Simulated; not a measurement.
Job for the program: R-wB97X-V/def2-TZVPPD on H2O (SMILES O) with ghost functions. Files ending in .json are basis or fitting sets from the Basis Set Exchange.

Input:
```yaml
crystal:
  periodic: [false, false, false]
  atoms:
    - {symbol: O, position_ang: [-0.54303317, 0.48212298, 2.51150526]}
    - {symbol: H, position_ang: [-1.50476470, 0.40976703, 2.47299940]}
    - {symbol: H, position_ang: [-0.33828545, 1.42099825, 2.60228873]}
basis:
  gaussian:
    orbitals: def2-TZVPPD.json
    ghost_atoms:
      - {symbol: Ga, position_ang: [0.39670289, -0.37607595, 0.68515695]}
      - {symbol: H, position_ang: [1.88289631, -0.09762483, 1.12264838]}
      - {symbol: H, position_ang: [-0.22924294, -1.81109929, 0.85260488]}
      - {symbol: H, position_ang: [-0.28718893, 0.62612580, -0.33037689]}
hamiltonian:
  xc: {name: wB97X-V}
scf: {lower_state_search: off}
```

The head of its log:

```
WARN dft: RAYON_NUM_THREADS=2 ignored (pool sized by the plan → 2); use --threads N
Functional definition: wB97X-V
these checks for a lower state are left out or cut short: stability, starts, cluster_reference, orbital_swaps, neighbouring_geometries, increment
integrals: 0.11 GiB planned
828 factors; their error is unknown
integrals: 0.14 GiB planned
263 factors; integrals over basis functions are off by at most 3.6e-5 eV
mean field: 0.83 GiB planned
mean field evaluation 1: about -2076.8907 eV, gradient 4.4e1 eV
mean field evaluation 2: about -2076.3735 eV, gradient 4.9e1 eV
```

Question: Give the final energy of this run.

Answer: -76.4370 hartree.
